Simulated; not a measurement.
Reactions of C₂H₅NS, SMILES `CC(=N)S`.

Program: an electronic-structure code. Geometries: PBE0-D4/def2-TZVP. ΔE: electronic, gas phase. CCSD(T)/CBS adds triple-zeta CCSD(T) − MP2 to the extrapolated MP2 energy (def2 sets, frozen cores). This one scheme is used for every species, atoms too. DFT in def2-TZVPP. B3LYP here is the variant with VWN-RPA as its local correlation; programs differ in this. No spin–orbit coupling; open shells (•) take unrestricted orbitals. Spin–orbit coupling would lower the free atoms: a little for C, S. One conformer a species, not always the lowest.

| reaction | MP2/CBS(def2) (kJ/mol) | CCSD/CBS(def2) (kJ/mol) | B3LYP-D4 (kJ/mol) | PBE0-D4 (kJ/mol) | CCSD(T)/CBS(def2) (kJ/mol) |
| --- | --- | --- | --- | --- | --- |
| `CC(=N)S` → `C=NCS` | 73 | 66 | 70 | 74 | 68 |
| `CC(=N)S` → `CC(N)=S` | -48 | -42 | -46 | -50 | -42 |
| `CC(=N)S` → 2 C• + 5 H• + N• + S• | 3412 | 3298 | 3379 | 3393 | 3361 |
| `CC(=N)S` + H₂O → `N=C(O)S` + CH₄ | 2 | 0 | -14 | -13 | 0 |
| `CC(=N)S` + HCl → `CC(=N)Cl` + H₂S | 7 | 6 | 3 | 5 | 6 |
| `CC(=N)S` → `[CH2]` (triplet) + `N=CS` | 474 | 447 | 450 | 456 | 459 |
| `CC(=N)S` + `C=N` → `C=NC(=N)S` + CH₄ | -7 | 0 | -12 | -10 | -3 |
| `CC(=N)S` + H–F → `CC(=N)F` + H₂S | 26 | 9 | 3 | 6 | 14 |
| `CC(=N)S` → `N=CCS` | 39 | 32 | 39 | 40 | 35 |
| `CC(=N)S` → `CSC=N` | 15 | 17 | 15 | 15 | 17 |

Largest T1 diagnostic: 0.016, for `CC(N)=S`.

Wall-clock times of runs on species here (2 to 9 atoms): PBE0-D4/def2-TZVPP single point (17 runs), 0.15 to 4.1 s each; PBE0-D4/def2-TZVP vibrational analysis (16 runs), 0.8 s to 3.1 min each. They ran on 2 threads of various AMD EPYC and Arm Neoverse processors (where recorded). Some hosts were shared, and the program was a development build.
